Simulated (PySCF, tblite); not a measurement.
# C₄H₁₀N₂: Lewis adducts, part 2 of 3

tblite 0.8.0 and PySCF 2.14.0. Atoms count from 0. Earlier steps stand in the parts before.

### 11 Relaxing the molecule with GFN2-xTB

This step treats C₄H₁₁N₂−, `CN[N-]C(C)C`.

The job: settings as JSON, then the geometry in Å.

```
{"job": {"kind": "relax", "xc": "GFN2-xTB", "basis": "xTB"}, "charge": -1, "multiplicity": 1}
C      2.612500     0.101000    -0.626300
N      1.195600    -0.260600    -0.661200
N      0.386500     0.597900    -0.042000
C     -0.815400     0.245500     0.261800
C     -1.318900    -1.171000     0.071400
C     -1.744400     1.242400     0.877400
H      2.702700     1.120400    -1.057900
H      3.051700     0.124700     0.398400
H      3.173700    -0.600400    -1.250800
H      1.025800    -1.259200    -0.443700
H     -0.710200    -1.917800     0.591500
H     -2.360200    -1.292200     0.403000
H     -1.286000    -1.429200    -0.994900
H     -2.632500     1.372100     0.261100
H     -1.232000     2.229800     0.973100
H     -2.078000     0.931200     1.909200
H     -0.487900    -0.000700     1.312100
```

Output:

```text
step      E/eV     max force
  0    -543.36292    9.213
  1    -545.17504    4.179
  2    -545.77437    2.521
  3    -546.11058    1.959
  4    -546.31068    1.521
  5    -546.43872    0.901
  6    -546.52594    0.889
  7    -546.59444    0.611
  8    -546.64527    0.466
  9    -546.67804    0.516
 10    -546.70462    0.483
 11    -546.72272    0.300
 12    -546.73689    0.263
 13    -546.74910    0.265
 14    -546.75892    0.275
 15    -546.76617    0.169
 16    -546.77109    0.161
 17    -546.77583    0.193
 18    -546.78268    0.288
 19    -546.79119    0.291
 20    -546.79817    0.247
 21    -546.80598    0.210
 22    -546.81243    0.214
 23    -546.81901    0.231
 24    -546.82467    0.150
 25    -546.82810    0.178
 26    -546.83049    0.153
 27    -546.83301    0.157
 28    -546.83907    0.162
 29    -546.84351    0.210
 30    -546.84980    0.221
 31    -546.85636    0.223
 32    -546.86584    0.271
 33    -546.87734    0.270
 34    -546.88961    0.279
 35    -546.90005    0.293
 36    -546.90915    0.271
 37    -546.91898    0.261
 38    -546.92842    0.250
 39    -546.93177    0.321
 40    -546.94074    0.189
 41    -546.94493    0.148
 42    -546.95253    0.170
 43    -546.95917    0.207
 44    -546.96810    0.267
 45    -546.97687    0.264
 46    -546.98198    0.269
 47    -546.98935    0.187
 48    -546.99347    0.156
 49    -547.00252    0.184
 50    -547.00752    0.228
 51    -547.01868    0.239
 52    -547.02790    0.163
 53    -547.03238    0.134
 54    -547.03483    0.270
 55    -547.03781    0.120
 56    -547.03978    0.084
 57    -547.04098    0.071
 58    -547.04153    0.066
 59    -547.04229    0.054
 60    -547.04290    0.063
 61    -547.04368    0.072
 62    -547.04439    0.073
 63    -547.04505    0.052
 64    -547.04569    0.060
 65    -547.04642    0.068
 66    -547.04728    0.088
 67    -547.04832    0.088
 68    -547.04968    0.090
 69    -547.05156    0.093
 70    -547.05385    0.106
 71    -547.05600    0.105
 72    -547.05757    0.084
 73    -547.05873    0.065
 74    -547.05969    0.063
 75    -547.06029    0.082
 76    -547.06070    0.041
 77    -547.06103    0.037
 78    -547.06148    0.037
 79    -547.06173    0.032
 80    -547.06203    0.031
 81    -547.06219    0.035
 82    -547.06234    0.035
 83    -547.06246    0.030
 84    -547.06256    0.021
 85    -547.06262    0.020
 86    -547.06268    0.023
 87    -547.06274    0.024
 88    -547.06279    0.021
 89    -547.06285    0.015
 90    -547.06291    0.017
 91    -547.06297    0.016
 92    -547.06304    0.020
 93    -547.06310    0.023
 94    -547.06318    0.027
 95    -547.06328    0.027
 96    -547.06340    0.025
 97    -547.06351    0.025
 98    -547.06363    0.035
 99    -547.06380    0.045
100    -547.06404    0.049
101    -547.06435    0.039
102    -547.06467    0.043
103    -547.06499    0.045
104    -547.06533    0.049
105    -547.06568    0.053
106    -547.06596    0.034
107    -547.06610    0.025
108    -547.06618    0.026
109    -547.06623    0.026
110    -547.06630    0.022
111    -547.06638    0.013
112    -547.06644    0.017
113    -547.06650    0.020
114    -547.06655    0.017
115    -547.06662    0.016
116    -547.06671    0.023
117    -547.06680    0.024
118    -547.06691    0.027
119    -547.06704    0.034
120    -547.06717    0.033
121    -547.06729    0.025
122    -547.06741    0.018
123    -547.06750    0.017
124    -547.06757    0.020
125    -547.06764    0.019
126    -547.06768    0.021
127    -547.06773    0.016
128    -547.06779    0.017
129    -547.06791    0.024
130    -547.06811    0.032
131    -547.06845    0.039
132    -547.06879    0.051
133    -547.06915    0.056
134    -547.06939    0.041
135    -547.06951    0.033
136    -547.06963    0.021
137    -547.06970    0.023
138    -547.06973    0.018
139    -547.06976    0.012
140    -547.06980    0.009
```

The steps of the relaxation: (not every step is listed)

| step | energy from step 0 (eV) | largest force (eV/Å) |
| --- | --- | --- |
| 0 | 0.0000 | 9.2128 |
| 1 | -1.8121 | 4.1787 |
| 2 | -2.4114 | 2.5207 |
| 3 | -2.7477 | 1.9590 |
| 4 | -2.9478 | 1.5212 |
| 5 | -3.0758 | 0.9006 |
| 6 | -3.1630 | 0.8893 |
| 7 | -3.2315 | 0.6107 |
| 8 | -3.2823 | 0.4661 |
| 20 | -3.4352 | 0.2467 |
| 32 | -3.5029 | 0.2710 |
| 44 | -3.6052 | 0.2670 |
| 56 | -3.6769 | 0.0840 |
| 68 | -3.6868 | 0.0903 |
| 80 | -3.6991 | 0.0308 |
| 92 | -3.7001 | 0.0197 |
| 104 | -3.7024 | 0.0490 |
| 116 | -3.7038 | 0.0226 |
| 128 | -3.7049 | 0.0171 |
| 135 | -3.7066 | 0.0333 |
| 136 | -3.7067 | 0.0214 |
| 137 | -3.7068 | 0.0231 |
| 138 | -3.7068 | 0.0178 |
| 139 | -3.7068 | 0.0121 |
| 140 | -3.7069 | 0.0088 |

Close pairs (by a distance rule), those that changed most:

| bond | before (Å) | after (Å) | change (Å) |
| --- | --- | --- | --- |
| N2–C3 | 1.289 | 1.404 | +0.115 |
| N1–N2 | 1.332 | 1.417 | +0.085 |
| C3–C4 | 1.515 | 1.593 | +0.077 |
| C3–C5 | 1.495 | 1.535 | +0.040 |
| C5–H15 | 1.128 | 1.094 | -0.034 |
| C5–H14 | 1.117 | 1.088 | -0.028 |
| C0–H6 | 1.111 | 1.091 | -0.020 |
| C3–H16 | 1.127 | 1.142 | +0.015 |

The end geometry stands in the next job.

### 12 Vibrational analysis with GFN2-xTB

The job: settings as JSON, then the geometry in Å.

```
{"job": {"kind": "ir", "xc": "GFN2-xTB", "basis": "xTB"}, "charge": -1, "multiplicity": 1}
C      2.409242     0.109640    -0.329447
N      1.238045    -0.235803    -1.148144
N      0.064812     0.510884    -0.875479
C     -0.565027     0.164394     0.330406
C     -1.365813    -1.212224     0.312847
C     -1.574943     1.264262     0.688334
H      2.565122     1.185699    -0.420501
H      2.330840    -0.131409     0.747545
H      3.289001    -0.415489    -0.724877
H      1.079636    -1.253762    -1.028125
H     -0.686713    -2.033445     0.082361
H     -1.836567    -1.415298     1.278923
H     -2.130969    -1.170929    -0.460309
H     -2.274040     1.385466    -0.135983
H     -1.052203     2.208095     0.831086
H     -2.130845     1.021757     1.598590
H      0.123435     0.052185     1.234901
```

Output:

```text
mode    cm-1     km/mol
  1      31.1      7.38
  2     129.0      4.18
  3     167.8      0.04
  4     178.3      4.24
  5     208.3      1.38
  6     270.2      5.23
  7     328.7      8.55
  8     394.7      4.73
  9     443.2      1.60
 10     532.0      0.57
 11     727.7     90.15
 12     789.6     71.27
 13     862.3     26.51
 14     876.9     13.58
 15     918.4      2.76
 16     929.3     18.39
 17     977.6      7.90
 18    1052.0     33.16
 19    1087.6      9.19
 20    1118.3    102.50
 21    1130.7     17.40
 22    1165.5     14.06
 23    1295.2     59.65
 24    1313.3    103.30
 25    1332.3      9.74
 26    1365.5     21.87
 27    1376.0      1.84
 28    1396.1      3.69
 29    1489.1      6.08
 30    1493.6      2.17
 31    1507.9      2.78
 32    1510.4      1.21
 33    1513.7      6.84
 34    1520.7      2.77
 35    2279.1    417.53
 36    2748.8    200.14
 37    2870.6    191.16
 38    2913.2     79.54
 39    2924.2    222.24
 40    2932.1    207.11
 41    2980.7     43.48
 42    2984.7    157.00
 43    3004.2     19.46
 44    3009.4    132.28
 45    3021.3     73.81
ZPE 377.428  H(298)-E 402.024  G(298)-E 293.486 kJ/mol  S 364.04 J/(mol K)
```

The strongest bands and the atoms that carry them (share of the mass-weighted mode):

| cm⁻¹ | km/mol | atoms |
| --- | --- | --- |
| 1313 | 103.3 | H16 67 % |
| 2279 | 417.5 | H16 95 % |
| 2749 | 200.1 | H7 90 % |
| 2871 | 191.2 | H8 91 % |
| 2924 | 222.2 | H9 61 %, H15 32 % |
| 2932 | 207.1 | H15 50 %, H9 25 %, H11 17 % |
| 2985 | 157.0 | H10 74 %, H6 12 % |
| 3009 | 132.3 | H14 71 %, H12 14 % |

### 13 Optimising the geometry at PBE0-D3(BJ)/ma-def2-SVP

This step treats C4H11N2−, `CN[N-]C(C)C`.

Settings changed since step 12:

```diff
@@ -1,2 +1,2 @@
-{"job": {"kind": "ir", "xc": "GFN2-xTB", "basis": "xTB"}, "charge": -1, "multiplicity": 1}
+{"job": {"xc": "PBE0", "basis": "ma-def2-SVP", "d3": "d3bj", "grid": 1, "kind": "geom"}, "charge": -1, "multiplicity": 1}
 C      2.409242     0.109640    -0.329447
```

Output:

```text
step   0  E = -267.97217958  max force = 0.018144
step   1  E = -267.97504520  max force = 0.005108
step   2  E = -267.97525619  max force = 0.004529
step   3  E = -267.97543534  max force = 0.001848
step   4  E = -267.97547986  max force = 0.000760
step   5  E = -267.97548656  max force = 0.000307
optimisation converged
```

Wall time 31 s (1 thread of AMD EPYC 9R45, shared host); peak memory 0.67 GiB.

Step by step:

| step | energy from step 0 (eV) | largest force component (eV/Å) |
| --- | --- | --- |
| 0 | 0.0000 | 0.9330 |
| 1 | -0.0780 | 0.2627 |
| 2 | -0.0837 | 0.2329 |
| 3 | -0.0886 | 0.0950 |
| 4 | -0.0898 | 0.0391 |
| 5 | -0.0900 | 0.0158 |

Close pairs (by a distance rule), those that changed most:

| bond | before (Å) | after (Å) | change (Å) |
| --- | --- | --- | --- |
| C3–C4 | 1.593 | 1.545 | -0.047 |
| N2–C3 | 1.404 | 1.430 | +0.026 |
| C0–N1 | 1.470 | 1.445 | -0.025 |
| C5–H13 | 1.088 | 1.104 | +0.017 |
| C4–H12 | 1.089 | 1.105 | +0.017 |
| C4–H11 | 1.094 | 1.109 | +0.015 |
| C4–H10 | 1.090 | 1.105 | +0.015 |
| C0–H6 | 1.091 | 1.105 | +0.014 |

The final coordinates are the input of the step that follows.

| at the end point | value |
| --- | --- |
| point group (found at 0.08 Å tolerance) | C1 |
| rotational constants (GHz, main isotopes) | 6.045, 2.200, 1.928 |

### 14 Harmonic vibrations (C4H11N2−): PBE0-D3(BJ)/ma-def2-SVP

The job: settings as JSON, then the geometry in Å.

```
{"job": {"xc": "PBE0", "basis": "ma-def2-SVP", "d3": "d3bj", "grid": 2, "kind": "hessian"}, "charge": -1, "multiplicity": 1}
C      2.348175     0.061251    -0.287125
N      1.210229    -0.150150    -1.151852
N      0.069213     0.622448    -0.852110
C     -0.574008     0.212114     0.357793
C     -1.204456    -1.197854     0.304916
C     -1.657706     1.235510     0.677948
H      2.668277     1.115410    -0.374227
H      2.181136    -0.132462     0.800403
H      3.190078    -0.585313    -0.607817
H      1.019685    -1.162041    -1.203140
H     -0.449399    -1.955376     0.028042
H     -1.636606    -1.509145     1.277140
H     -1.997194    -1.220819    -0.464782
H     -2.348724     1.304682    -0.180680
H     -1.203062     2.230201     0.812013
H     -2.235282     0.974699     1.583506
H      0.105795     0.186947     1.263331
```

Output:

```text
coarse grid: 13288 points
cycle   1  E = -267.8074861469  dE =  3.689e-01  |g| = 6.489e-01  |ddm| = 4.635e+00
cycle   2  E = -264.5807790846  dE =  3.227e+00  |g| = 2.554e+00  |ddm| = 1.154e+03
cycle   3  E = -267.8970891347  dE = -3.316e+00  |g| = 4.172e-01  |ddm| = 1.154e+03
cycle   4  E = -267.9374766239  dE = -4.039e-02  |g| = 1.238e-01  |ddm| = 1.182e+00
cycle   5  E = -267.9426503440  dE = -5.174e-03  |g| = 4.669e-02  |ddm| = 1.200e+00
cycle   6  E = -267.9430858682  dE = -4.355e-04  |g| = 1.711e-02  |ddm| = 3.474e-01
cycle   7  E = -267.9431494187  dE = -6.355e-05  |g| = 2.912e-03  |ddm| = 4.015e-02
cycle   8  E = -267.9431515051  dE = -2.086e-06  |g| = 8.764e-04  |ddm| = 1.921e-02
final grid: 125912 points
cycle   9  E = -267.9755546735  dE = -3.544e-05  |g| = 8.190e-03  |ddm| = 1.331e-01
cycle  10  E = -267.9755398460  dE =  1.483e-05  |g| = 1.107e-02  |ddm| = 9.979e-02
cycle  11  E = -267.9755722232  dE = -3.238e-05  |g| = 1.704e-03  |ddm| = 6.972e-02
cycle  12  E = -267.9755729148  dE = -6.916e-07  |g| = 3.432e-04  |ddm| = 1.256e-02
cycle  13  E = -267.9755729391  dE = -2.428e-08  |g| = 1.091e-04  |ddm| = 2.388e-03
cycle  14  E = -267.9755729417  dE = -2.568e-09  |g| = 3.758e-05  |ddm| = 8.750e-04
cycle  15  E = -267.9755729420  dE = -3.308e-10  |g| = 1.021e-05  |ddm| = 5.033e-04
cycle  16  E = -267.9755729420  dE = -2.706e-11  |g| = 2.931e-06  |ddm| = 1.484e-04
converged SCF energy = -267.9755729420

mode    cm-1
  1      20.1
  2     152.1
  3     207.6
  4     223.1
  5     260.6
  6     314.8
  7     349.0
  8     410.3
  9     482.4
 10     550.1
 11     726.4
 12     821.2
 13     882.4
 14     890.4
 15     926.9
 16     984.0
 17    1079.3
 18    1114.5
 19    1135.0
 20    1158.4
 21    1162.2
 22    1171.3
 23    1297.2
 24    1314.3
 25    1329.3
 26    1357.1
 27    1385.6
 28    1423.8
 29    1427.7
 30    1433.5
 31    1439.8
 32    1452.7
 33    1468.1
 34    1485.6
 35    2697.9
 36    2893.8
 37    2982.7
 38    2999.1
 39    3014.0
 40    3067.6
 41    3070.7
 42    3095.9
 43    3100.6
 44    3125.5
 45    3306.7
ZPE 389.930  H(298)-E 413.431  G(298)-E 307.119 kJ/mol  S 356.57 J/(mol K)
```

Wall time 5.3 min (1 thread of AMD EPYC 9R45, shared host); peak memory 2.4 GiB.

Zero-point energy 389.93 kJ/mol (xTB gave 377.43).

### 15 Single point (C4H11N2−): wB97X-D3(BJ)/ma-def2-TZVP

Geometry: PBE0-D3(BJ)/ma-def2-SVP.

Settings changed since step 14:

```diff
@@ -1,2 +1,2 @@
-{"job": {"xc": "PBE0", "basis": "ma-def2-SVP", "d3": "d3bj", "grid": 2, "kind": "hessian"}, "charge": -1, "multiplicity": 1}
+{"job": {"kind": "sp", "xc": "wB97X", "basis": "ma-def2-TZVP", "d3": "d3bj", "grid": 2}, "charge": -1, "multiplicity": 1}
 C      2.348175     0.061251    -0.287125
```

Output:

```text
coarse grid: 13288 points
cycle   1  E = -268.6141464571  dE =  5.771e-01  |g| = 6.110e-01  |ddm| = 3.031e+00
cycle   2  E = -268.5604966500  dE =  5.365e-02  |g| = 8.256e-01  |ddm| = 1.417e+01
cycle   3  E = -268.7225889562  dE = -1.621e-01  |g| = 8.043e-02  |ddm| = 1.178e+01
cycle   4  E = -268.7240821875  dE = -1.493e-03  |g| = 2.930e-02  |ddm| = 3.783e-01
cycle   5  E = -268.7243547668  dE = -2.726e-04  |g| = 7.824e-03  |ddm| = 2.888e-01
cycle   6  E = -268.7243895910  dE = -3.482e-05  |g| = 2.746e-03  |ddm| = 1.934e-01
cycle   7  E = -268.7243961780  dE = -6.587e-06  |g| = 1.274e-03  |ddm| = 1.129e-01
final grid: 125912 points
cycle   8  E = -268.7040681702  dE = -5.975e-05  |g| = 3.182e-03  |ddm| = 1.449e-01
cycle   9  E = -268.7040703119  dE = -2.142e-06  |g| = 2.199e-03  |ddm| = 4.196e-02
cycle  10  E = -268.7040714797  dE = -1.168e-06  |g| = 3.966e-04  |ddm| = 1.828e-02
cycle  11  E = -268.7040715870  dE = -1.073e-07  |g| = 2.799e-04  |ddm| = 1.560e-02
cycle  12  E = -268.7040716142  dE = -2.720e-08  |g| = 6.350e-05  |ddm| = 6.165e-03
cycle  13  E = -268.7040716225  dE = -8.250e-09  |g| = 3.553e-05  |ddm| = 6.598e-03
converged SCF energy = -268.7040716225
```

Wall time 12 s (1 thread of AMD EPYC 9R45, shared host); peak memory 1.2 GiB.

### 16 Optimising the geometry with GFN2-xTB

This step treats C4H11N2O−, `CN[N-]C(C)(C)O`.

The job: settings as JSON, then the geometry in Å.

```
{"job": {"kind": "relax", "xc": "GFN2-xTB", "basis": "xTB"}, "charge": -1, "multiplicity": 1}
C      2.612500     0.101000    -0.626300
N      1.195600    -0.260600    -0.661200
N      0.386500     0.597900    -0.042000
C     -0.815400     0.245500     0.261800
C     -1.318900    -1.171000     0.071400
C     -1.744400     1.242400     0.877400
H      2.702700     1.120400    -1.057900
H      3.051700     0.124700     0.398400
H      3.173700    -0.600400    -1.250800
H      1.025800    -1.259200    -0.443700
H     -0.710200    -1.917800     0.591500
H     -2.360200    -1.292200     0.403000
H     -1.286000    -1.429200    -0.994900
H     -2.632500     1.372100     0.261100
H     -1.232000     2.229800     0.973100
H     -2.078000     0.931200     1.909200
O     -0.383100    -0.077700     1.644500
H     -0.104400    -0.303400     2.536700
```

Output:

```text
step      E/eV     max force
  0    -653.67987    9.471
  1    -655.11939    8.061
  2    -656.03721    2.943
  3    -656.58015    2.207
  4    -656.93372    2.087
  5    -657.19459    1.958
  6    -657.37864    1.551
  7    -657.52722    1.345
  8    -657.65565    0.898
  9    -657.70154    0.894
 10    -657.75620    0.934
 11    -657.79424    0.782
 12    -657.83442    0.545
 13    -657.87342    0.501
 14    -657.90506    0.555
 15    -657.93970    0.534
 16    -657.97126    0.488
 17    -658.01726    0.459
 18    -658.03955    0.479
 19    -658.05119    0.309
 20    -658.05687    0.291
 21    -658.06262    0.235
 22    -658.06956    0.256
 23    -658.07715    0.257
 24    -658.08383    0.213
 25    -658.09073    0.223
 26    -658.09805    0.193
 27    -658.10355    0.176
 28    -658.10632    0.101
 29    -658.10795    0.085
 30    -658.10955    0.090
 31    -658.11124    0.128
 32    -658.11278    0.122
 33    -658.11432    0.103
 34    -658.11620    0.119
 35    -658.11859    0.129
 36    -658.12108    0.160
 37    -658.12319    0.124
 38    -658.12490    0.102
 39    -658.12671    0.092
 40    -658.12872    0.137
 41    -658.13084    0.157
 42    -658.13266    0.140
 43    -658.13464    0.123
 44    -658.13683    0.136
 45    -658.14014    0.195
 46    -658.14320    0.190
 47    -658.14644    0.159
 48    -658.14871    0.289
 49    -658.15322    0.255
 50    -658.15932    0.251
 51    -658.16527    0.209
 52    -658.16908    0.177
 53    -658.17221    0.419
 54    -658.17850    0.201
 55    -658.18433    0.183
 56    -658.19161    0.297
 57    -658.19769    0.366
 58    -658.20441    0.760
 59    -658.21716    0.260
 60    -658.22561    0.238
 61    -658.23458    0.337
 62    -658.23809    0.245
 63    -658.24345    0.485
 64    -658.24536    0.257
 65    -658.24822    0.156
 66    -658.25103    0.293
 67    -658.25390    0.339
 68    -658.25838    0.283
 69    -658.26339    0.231
 70    -658.26893    0.168
 71    -658.27205    0.299
 72    -658.27384    0.293
 73    -658.27711    0.124
 74    -658.28067    0.246
 75    -658.28428    0.313
 76    -658.28815    0.275
 77    -658.29307    0.196
 78    -658.29843    0.172
 79    -658.30261    0.122
 80    -658.30462    0.083
 81    -658.30072    0.678
 82    -658.30611    0.069
 83    -658.30673    0.069
 84    -658.30954    0.101
 85    -658.31008    0.059
 86    -658.31106    0.080
 87    -658.31186    0.073
 88    -658.31258    0.043
 89    -658.31306    0.038
 90    -658.31341    0.040
 91    -658.31379    0.057
 92    -658.31433    0.066
 93    -658.31491    0.070
 94    -658.31532    0.051
 95    -658.31557    0.050
 96    -658.31581    0.048
 97    -658.31617    0.042
 98    -658.31667    0.046
 99    -658.31722    0.059
100    -658.31778    0.064
101    -658.31842    0.062
102    -658.31924    0.055
103    -658.32002    0.057
104    -658.32070    0.076
105    -658.32127    0.072
106    -658.32210    0.116
107    -658.32307    0.066
108    -658.32407    0.107
109    -658.32458    0.056
110    -658.32491    0.060
111    -658.32514    0.040
112    -658.32540    0.038
113    -658.32565    0.049
114    -658.32605    0.057
115    -658.32662    0.058
116    -658.32734    0.064
117    -658.32797    0.055
118    -658.32854    0.053
119    -658.32898    0.045
120    -658.32949    0.037
121    -658.32991    0.035
122    -658.33015    0.041
123    -658.33058    0.053
124    -658.33115    0.053
125    -658.33194    0.070
126    -658.33282    0.073
127    -658.33375    0.097
128    -658.33481    0.119
129    -658.33599    0.126
130    -658.33795    0.125
131    -658.34127    0.154
132    -658.34655    0.191
133    -658.34701    0.235
134    -658.35265    0.147
135    -658.35508    0.220
136    -658.35848    0.152
137    -658.36138    0.155
138    -658.36432    0.125
139    -658.36553    0.249
140    -658.37003    0.154
141    -658.37345    0.146
142    -658.37696    0.215
143    -658.37919    0.125
144    -658.38076    0.113
145    -658.38299    0.099
146    -658.38459    0.103
147    -658.38637    0.070
148    -658.38711    0.088
149    -658.38765    0.056
150    -658.38815    0.072
151    -658.38863    0.060
152    -658.38905    0.063
153    -658.38951    0.058
154    -658.39022    0.057
155    -658.39088    0.051
156    -658.39164    0.061
157    -658.39244    0.070
158    -658.39352    0.102
159    -658.39495    0.127
160    -658.39688    0.174
161    -658.39903    0.116
162    -658.40098    0.112
163    -658.40239    0.074
164    -658.40359    0.109
165    -658.40449    0.066
166    -658.40519    0.073
167    -658.40578    0.064
168    -658.40632    0.044
169    -658.40660    0.036
170    -658.40673    0.022
171    -658.40679    0.016
172    -658.40683    0.014
173    -658.40688    0.016
174    -658.40693    0.019
175    -658.40697    0.018
176    -658.40702    0.018
177    -658.40706    0.019
178    -658.40709    0.017
179    -658.40711    0.018
180    -658.40713    0.014
181    -658.40714    0.011
182    -658.40715    0.010
```

Step by step: (not every step is listed)

| step | energy from step 0 (eV) | largest force (eV/Å) |
| --- | --- | --- |
| 0 | 0.0000 | 9.4707 |
| 1 | -1.4395 | 8.0615 |
| 2 | -2.3573 | 2.9425 |
| 3 | -2.9003 | 2.2067 |
| 4 | -3.2538 | 2.0869 |
| 5 | -3.5147 | 1.9582 |
| 6 | -3.6988 | 1.5509 |
| 7 | -3.8474 | 1.3445 |
| 8 | -3.9758 | 0.8984 |
| 24 | -4.4040 | 0.2131 |
| 40 | -4.4488 | 0.1365 |
| 56 | -4.5117 | 0.2970 |
| 72 | -4.5940 | 0.2926 |
| 88 | -4.6327 | 0.0434 |
| 104 | -4.6408 | 0.0758 |
| 120 | -4.6496 | 0.0369 |
| 136 | -4.6786 | 0.1517 |
| 152 | -4.7092 | 0.0631 |
| 168 | -4.7264 | 0.0437 |
| 177 | -4.7272 | 0.0189 |
| 178 | -4.7272 | 0.0171 |
| 179 | -4.7272 | 0.0177 |
| 180 | -4.7273 | 0.0139 |
| 181 | -4.7273 | 0.0114 |
| 182 | -4.7273 | 0.0097 |

Close pairs (by a distance rule), those that changed most:

| bond | before (Å) | after (Å) | change (Å) |
| --- | --- | --- | --- |
| C3–O16 | 1.484 | 1.625 | +0.141 |
| N1–N2 | 1.332 | 1.428 | +0.096 |
| N2–C3 | 1.289 | 1.349 | +0.060 |
| C3–C5 | 1.495 | 1.535 | +0.040 |
| C5–H15 | 1.128 | 1.089 | -0.039 |
| C3–C4 | 1.515 | 1.553 | +0.038 |
| C5–H14 | 1.117 | 1.087 | -0.030 |
| C0–H6 | 1.111 | 1.092 | -0.019 |

The final coordinates are the input of the step that follows.

(Part 2 of 3 ends here.)
